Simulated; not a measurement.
The input, for the program:

```yaml
crystal:
  periodic: [false, false, false]
  atoms:
    - {symbol: Ga, position_ang: [-0.000001, -0.315610, 2.430018]}
    - {symbol: C, position_ang: [-0.000043, -0.107891, 0.446447]}
    - {symbol: S, position_ang: [0.000000, -0.424142, -1.207132]}
    - {symbol: H, position_ang: [0.000043, 0.847643, -1.669333]}
basis:
  gaussian: {orbitals: STO-3G}
total_charge: 1
magnetization: {spin_polarized: false, initial_magnetization: 3}
correlation: {active_space: {ras: {orbitals: [25, 3, 5], electrons: 50, max_holes: 2, max_particles: 2}, fixed_orbitals: true}}
accuracy: high
```

```sh
$ dft run in.yaml --threads 1 --pin off --events-out ev --progress --plain --max-ram 2393MiB
```

Question: What does the program do with this input?

Answer: Stopped by an error. The input was made wrong on purpose (electron count of the space is wrong), so the run isn't a sound calculation of what was asked.
```
502 factors; integrals over basis functions are off by at most 1.9e-8 eV
mean field evaluation 1: about -63429.2141 eV, gradient 6.6e1 eV
mean field evaluation 2: about -63429.2926 eV, gradient 6.6e1 eV
mean field evaluation 4: about -63445.8360 eV, gradient 1.7e1 eV
mean field evaluation 8: about -63449.9368 eV, gradient 6.8e0 eV
mean field evaluation 16: about -63452.9939 eV, gradient 1.1e-1 eV
mean field evaluation 32: about -63452.9157 eV, gradient 5.5e-1 eV
mean field evaluation 64: about -63451.0661 eV, gradient 1.1e1 eV
mean field evaluation 96: about -63452.9968 eV, gradient 5.1e-2 eV
mean field -63452.99359442 eV, -2331.8545046110 hartree, gradient 1.8e-8 eV, S^2 3.750000; 12 other end points of the search recorded, 0 dependent functions left out
reference -63452.99359442 eV, -2331.8545046110 hartree; 28, 25 occupied and 5, 8 virtual orbitals, 502 factors
Error: 50 electrons in 33 orbitals form no window around the highest filled level of the reference
```

The run behind this (4 atoms in its input) lasted 3.1 s of wall time on one thread of Arm Neoverse N1. The host was shared with other jobs. The program was a development build.
